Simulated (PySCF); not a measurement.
# One shape, several levels: NO+ (nitrosonium)

Aim: a comparison of 3 runs (UPBE0/STO-6G, NEVPT2(10,8)/STO-6G, FCI/STO-6G) of NO+ (nitrosonium). Input form: a Python script.

Program for the calculation: PySCF 2.14.0.

26 further runs of the same task are left out: 13 that didn't finish, 13 set aside as unsound or not needed.

### 1 The molecule

The species is NO+ (2 atoms), meant as a singlet with charge +1. As SMILES, `N#[O+]`. The N1–O2 distance was set to 2.977 Å, away from the relaxed value.

### 2 A single-point energy at UPBE0/STO-6G (run 1)

Input file job.py:

```python
from pyscf import gto, dft

system = gto.M(
    atom='N 0.000000 0.000000 -1.913780; O 0.000000 0.000000 1.063220',
    charge=1,
    max_memory=1860,
    spin=0,
    basis='sto-6g',
    verbose=4,
)

mf = dft.UKS(system)
mf.xc = 'pbe0'
mf.grids.level = 5
mf.conv_tol = 1e-10
mf.kernel()
if not mf.converged:
    mf = mf.newton().run(mf.mo_coeff, mf.mo_occ)
for _ in range(3):
    mo, _, stable, _ = mf.stability(return_status=True)
    if stable:
        break
    mf.kernel(mf.make_rdm1(mo, mf.mo_occ))

etot = mf.e_tot
print('E = %.10f Eh' % etot)
```

On the command line:

```sh
OMP_NUM_THREADS=1 python job.py
```

What it wrote:

```text
PySCF version 2.14.0

[INPUT] num. atoms = 2
[INPUT] num. electrons = 14
[INPUT] charge = 1
[INPUT] spin (= nelec alpha-beta = 2S) = 0
[INPUT] symmetry False subgroup None
[INPUT] Mole.unit = angstrom
[INPUT] Symbol           X                Y                Z      unit          X                Y                Z       unit  Magmom
[INPUT]  1 N      0.000000000000   0.000000000000  -1.913780000000 AA    0.000000000000   0.000000000000  -3.616520062670 Bohr   0.0
[INPUT]  2 O      0.000000000000   0.000000000000   1.063220000000 AA    0.000000000000   0.000000000000   2.009194610160 Bohr   0.0

nuclear repulsion = 9.95429083356399
number of shells = 6
number of NR pGTOs = 60
number of NR cGTOs = 10
basis = sto-6g
ecp = {}

[... 111 lines left out ...]
SCF not converged.
SCF energy = -125.553293141453 after 50 cycles  <S^2> = 3.0207572e-05  2S+1 = 1.0000604
[... 62 lines left out ...]
converged SCF energy = -128.372701141067  <S^2> = 5.5879745e-11  2S+1 = 1
[... 3 lines left out ...]
WARN: Newton solver expects mo_coeff with mo_occ as initial guess but mo_occ is not found in the arguments.
[... 62 lines left out ...]
converged SCF energy = -128.705608573385  <S^2> = 2.5698029  2S+1 = 3.3584538
[... 2 lines left out ...]
E = -128.7056085734 Eh
```

Wall time 21 s (1 thread of Arm Neoverse V1, shared host); peak memory 0.28 GiB.

### 3 The energy at NEVPT2(10,8)/STO-6G (run 2)

Input file run.py:

```python
import numpy
from pyscf import gto, scf, mp, mcscf, mrpt

mol = gto.M(
    atom='''
N      0.000000     0.000000    -3.616520
O      0.000000     0.000000     2.009195
''',
    unit='bohr',
    verbose=4,
    basis='sto-6g',
    charge=1,
    max_memory=1860,
)

mf = mol.RHF()
mf.conv_tol = 1e-10
mf.kernel()
if not mf.converged:
    mf = mf.newton().run(mf.mo_coeff, mf.mo_occ)

pt = mp.MP2(scf.addons.convert_to_uhf(mf)).run()
noons, natorbs = mcscf.addons.make_natural_orbitals(pt)
print('natural occupations', numpy.round(noons[:40], 4))
cas = mcscf.CASSCF(mf, 8, 10)
cas.fix_spin_(ss=0.0)
cas.natorb = True
cas.kernel(natorbs)
e_pt2 = mrpt.NEVPT(cas).kernel()
e_tot = cas.e_tot + e_pt2
print('E = %.10f Eh' % e_tot)
```

On the command line:

```sh
OMP_NUM_THREADS=1 python run.py
```

What it wrote:

```text
PySCF version 2.14.0

[INPUT] num. atoms = 2
[INPUT] num. electrons = 14
[INPUT] charge = 1
[INPUT] spin (= nelec alpha-beta = 2S) = 0
[INPUT] symmetry False subgroup None
[INPUT] Mole.unit = bohr
[INPUT] Symbol           X                Y                Z      unit          X                Y                Z       unit  Magmom
[INPUT]  1 N      0.000000000000   0.000000000000  -1.913779966836 AA    0.000000000000   0.000000000000  -3.616520000000 Bohr   0.0
[INPUT]  2 O      0.000000000000   0.000000000000   1.063220206294 AA    0.000000000000   0.000000000000   2.009195000000 Bohr   0.0

nuclear repulsion = 9.95429025466096
number of shells = 6
number of NR pGTOs = 60
number of NR cGTOs = 10
basis = sto-6g
ecp = {}

[... 58 lines left out ...]
SCF not converged.
SCF energy = -122.089137635681
[... 50 lines left out ...]
converged SCF energy = -128.014064995469
[... 31 lines left out ...]
sorting_mo_energy = False
[... 64 lines left out ...]
1-step CASSCF converged in  25 macro (377 JK  81 micro) steps
[... 2 lines left out ...]
WARN: Active orbitals [0] (occs = [1.99999999]) are canonicalized with core orbitals
[... 3 lines left out ...]
Natural orbital (expansion on meta-Lowdin AOs) in CAS space
[... 34 lines left out ...]
CASSCF energy = -128.397826241652
[... 6 lines left out ...]
WARN: Active orbitals [0] (occs = [1.99999999]) are canonicalized with core orbitals
[... 3 lines left out ...]
Natural orbital (expansion on meta-Lowdin AOs) in CAS space
[... 42 lines left out ...]
Nevpt2 Energy = -0.000000350078813
E = -128.3978265917 Eh
```

Run time: 6.9 s. Hardware: 1 thread of Arm Neoverse V1, shared host; peak memory 0.13 GiB.

### 4 A single-point energy at FCI/STO-6G (run 3)

Input file input.py:

```python
from pyscf import gto, scf, mcscf
from pyscf import fci

molecule = gto.Mole()
molecule.atom = '''
N      0.000000     0.000000    -3.616520
O      0.000000     0.000000     2.009195
'''
molecule.max_memory = 1860
molecule.basis = 'sto-6g'
molecule.unit = 'bohr'
molecule.charge = 1
molecule.spin = 0
molecule.verbose = 3
molecule.build()

mf = scf.RHF(molecule)
mf.conv_tol = 1e-10
mf.kernel()
if not mf.converged:
    mf = mf.newton().run(mf.mo_coeff, mf.mo_occ)

cas = mcscf.CASCI(mf, mf.mo_coeff.shape[-1] - 2, (molecule.nelec[0] - 2, molecule.nelec[1] - 2))  # full CI above the frozen core
cas.fcisolver = fci.direct_spin0.FCI(molecule)  # even spin states alone
cas.kernel()
print('<S^2> = %.4f' % cas.fcisolver.spin_square(cas.ci, cas.ncas, cas.nelecas)[0])
e_tot = cas.e_tot
print('E(%s) = %.9f' % ('FCI', e_tot))
```

On the command line:

```sh
OMP_NUM_THREADS=1 python input.py
```

What it wrote:

```text
SCF not converged.
SCF energy = -122.089137635681
converged SCF energy = -128.014064995469
CASCI E = -128.397849802862  E(CI) = -29.9509108035440  S^2 = 0.0000018
<S^2> = 0.0000
E(FCI) = -128.397849803
```

It took 1.1 s on 1 thread of Arm Neoverse V1, shared host; peak memory 0.12 GiB.

### 5 The series

| run | level | integration grid | follow instability | energy (Eh) | HOMO energy (eV) | LUMO energy (eV) | HOMO–LUMO gap (eV) | wall time |
| --- | --- | --- | --- | --- | --- | --- | --- | --- |
| 1 | UPBE0/STO-6G | 5 | yes | -128.705609 | -16.25 | -14.45 | 1.80 | 21 s |
| 2 | NEVPT2(10,8)/STO-6G | – | – | -128.397827 | -16.67 | -11.59 | 5.07 | 6.9 s |
| 3 | FCI/STO-6G | – | – | -128.397850 | -16.67 | -11.59 | 5.07 | 1.1 s |

### 6 Outcome

| quantity | value |
| --- | --- |
| run 3: total energy | -128.39785 Eh |
| run 3: HOMO energy (Hartree–Fock orbitals) | -16.67 eV |
| run 3: LUMO energy (Hartree–Fock orbitals) | -11.59 eV |
| run 3: HOMO–LUMO gap (Hartree–Fock orbitals) | 5.07 eV |
| run 3: correlation energy (2 core orbitals frozen) | -383.8 mEh |

In words: In runs 1, 2, 3 the basis is minimal, so the values are rough. Spin contamination of the reference: run 1 ⟨S²⟩ = 2.57. Where it is this large, the reference is a mixture of spin states, and values that rest on it are in doubt. All runs together took 29 s, the longest 21 s.
